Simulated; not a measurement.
hcp Mg was calculated with HSE06 (PAW).

Run with plane-wave cutoff 500 eV, 8×6×1 k mesh (along the axes of the cell as run), Fermi–Dirac smearing 0.1 eV, scalar-relativistic PAW data made under PBE.

The cell is the one relaxed with r²SCAN. Of the two ways to cut the (10-10) face, the slab has the one with the long layer spacing outermost, which is the less stable termination.

What does this level give for the surface energy of the (10-10) face and work function of the (10-10) face?


- surface energy of the (10-10) face = 0.95 J/m²
- work function of the (10-10) face = 3.75 eV

Note: exact exchange on metals is sensitive to the k mesh and can open a false gap.

The slab of 8 atoms is relaxed and unreconstructed.
